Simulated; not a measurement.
in.yaml

```yaml
crystal:
  periodic: [false, false, false]
  atoms:
    - {symbol: N, position_ang: [-1.146687, -0.015822, -0.024626]}
    - {symbol: H, position_ang: [-1.443967, 0.952012, -0.024625]}
    - {symbol: H, position_ang: [-1.443966, -0.418121, 0.855634]}
    - {symbol: H, position_ang: [0.062313, -0.015821, -0.024626]}
    - {symbol: F, position_ang: [0.995313, -0.015821, -0.024626]}
basis:
  gaussian: {orbitals: "6-31G*"}
magnetization: {spin_polarized: false, initial_magnetization: 1}
correlation: {method: sc_nevpt2, electrons: valence, active_space: {window: {electrons: 1, orbitals: 7}}}
accuracy: high
output: {forces: true}
```

```sh
$ dft run in.yaml --threads 1 --pin off --events-out ev --progress --plain --max-ram 2393MiB
```

Output:

```
691 factors; integrals over basis functions are off by at most 2.5e-9 eV
mean field evaluation 1: about -4230.5042 eV, gradient 2.7e1 eV
mean field evaluation 2: about -4230.5053 eV, gradient 2.7e1 eV
mean field evaluation 4: about -4231.8847 eV, gradient 2.6e0 eV
mean field evaluation 8: about -4231.9031 eV, gradient 1.1e-3 eV
mean field -4231.90306105 eV, -155.5195690066 hartree, gradient 2.4e-8 eV, S^2 0.750000; 0 other end points of the search recorded, 0 dependent functions left out
reference -4231.90306105 eV, -155.5195690066 hartree; 10, 9 occupied and 26, 27 virtual orbitals, 691 factors
state -4231.90306105 eV, -155.5195690066 hartree
state -4231.90306105 eV, -155.5195690066 hartree; corrected -4240.72088590 eV, -155.8436180929 hartree
WARN: 6 active orbitals are nearly empty or full. The corrections depend on them more than the energy does, and are more stable in an active space without them
the calculation of the forces begins
Error: an active orbital is full or empty, and SC-NEVPT2 has no forces then: leave it out of the active space
```

The run gave no result to rely on (stopped by an error).

Ran on 1 thread of Arm Neoverse V2, shared host: 1.4 s wall, 0.15 GiB peak host memory.
